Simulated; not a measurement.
Input file:

```yaml
crystal:
  periodic: [false, false, false]
  atoms:
    - {symbol: Zr, position_ang: [0.000000, 0.000000, 0.000000]}
    - {symbol: H, position_ang: [0.000000, 0.000000, -1.963300]}
    - {symbol: H, position_ang: [0.000000, 0.000000, 1.963300]}
basis:
  gaussian: {orbitals: def2-TZVP}
magnetization: {spin_polarized: true, initial_magnetization: 4}
correlation: {method: mp2, electrons: outside_noble_gas}
symmetry: c1
```

```sh
$ dft run in.yaml --threads 1 --pin off --events-out ev --progress --plain --max-ram 2393MiB
```

Task: One thing in this input was set wrong on purpose, beside settings that are merely unusual. What is the gravest fault, and what does the program do?

Result: Unknown input key. How the run ends: refused.
```
Error: YAML parse error: error: line 11 column 1: unknown field `symmetry`, expected one of crystal, accuracy, basis, kpoints, hamiltonian, magnetization, projection, total_charge, correlation, batch, efield, external_charges, scf, relax, neb, saddle, md, ramp, phonons, dielectric, real_time, elastic, magnetic_configurations, gw, evaluate, workflow, output, checkpoint, execution
  --> <input>:11:1
   |
 9 | magnetization: {spin_polarized: true, initial_magnetization: 4}
10 | correlation: {method: mp2, electrons: outside_noble_gas}
11 | symmetry: c1
   | ^ unknown field `symmetry`, expected one of crystal, accuracy, basis, kpoints, hamiltonian, magnetization, projection, total_charge, correlation, batch, efield, external_charges, scf, relax, neb, saddle, md, ramp, phonons, dielectric, real_time, elastic, magnetic_configurations, gw, evaluate, workflow, output, checkpoint, execution
```

The MP2/def2-TZVP run behind this (3 atoms in its input) lasted 0.03 s of wall time on one thread of Arm Neoverse V1. The host was shared, and the program was a development build.
